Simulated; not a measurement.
C4H8F2 can be A, `CC(CF)CF`, or B, `C[C@@H](F)[C@@H](C)F`.

Calculated with an electronic-structure code (gas phase, PBE0-D4/def2-TZVP geometries, no zero-point term in ΔE). CCSD(T)/CBS adds triple-zeta CCSD(T) − MP2 to the extrapolated MP2 energy (def2 sets, frozen cores). DFT in def2-TZVPP. Each species was taken in one conformer, which may not be the lowest.

Which is lower in electronic energy at CCSD(T)/CBS, and by how much? (Best estimate.)

Computed: B, by 5.1 kcal/mol.

Give E(B) − E(A) in kcal/mol with MP2/def2-TZVPP, B2PLYP, CCSD(T)/def2-TZVPP, BLYP-D4, HF/def2-TZVPP, CCSD/def2-TZVPP, PBE0-D4. (Best estimate.)

The calculation gave: MP2/def2-TZVPP -4.6, B2PLYP -5.3, CCSD(T)/def2-TZVPP -4.8, BLYP-D4 -5.3, HF/def2-TZVPP -5.2, CCSD/def2-TZVPP -4.8, PBE0-D4 -5.4. None reverses the order clearly.

Does the order hold for the free energy at 298.15 K (harmonic terms from PBE0-D4)? (Estimate.)

The program gave: Yes: G(B) − G(A) = -5.2 kcal/mol, for one conformer each.

Largest T1 diagnostic: 0.010.

Leaving LDA and LC-ωPBE aside and taking each functional with its dispersion term where it has one, the values, not all of them listed here, spread over 1.3 kcal/mol, from B97M-V to revPBE-D4. LDA lies −0.8 kcal/mol from PBE without D4.

Wall-clock times of runs on species here (14 atoms): revPBE-D4/def2-TZVPP single point (2 runs), 2.3 to 2.7 s each; CCSD(T)/def2-TZVPP single point (2 runs), 12 to 20 min each. They ran on 4 threads of AMD EPYC 7R32 or Arm Neoverse V1. The hosts were shared, so the times are rough. The program was a development build.
